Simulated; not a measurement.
bcc Ta was calculated with PBE (PAW).

A relaxed, unreconstructed slab of the (111) face has 18 atoms, two equal faces of 19.095 Å² each and an energy of -178774.0334 eV. A bulk cell of 3 atoms with the same orientation and in-plane k mesh has -29796.7534 eV. Energies are extrapolated to zero smearing.

Settings: plane-wave cutoff 500 eV, 18×18×1 k mesh (along the axes of the cell as run), Fermi–Dirac smearing 0.1 eV, scalar-relativistic PAW data made under PBE.

Worked out: γ = (E_slab − N E_bulk per atom)/2A = [-178774.0334 − 18 × (-29796.7534/3)]/(2 × 19.095) = 0.1699 eV/Å². With 16.022 J/m² per eV/Å² this is 2.72 J/m², or 3.24 eV per surface cell and face.
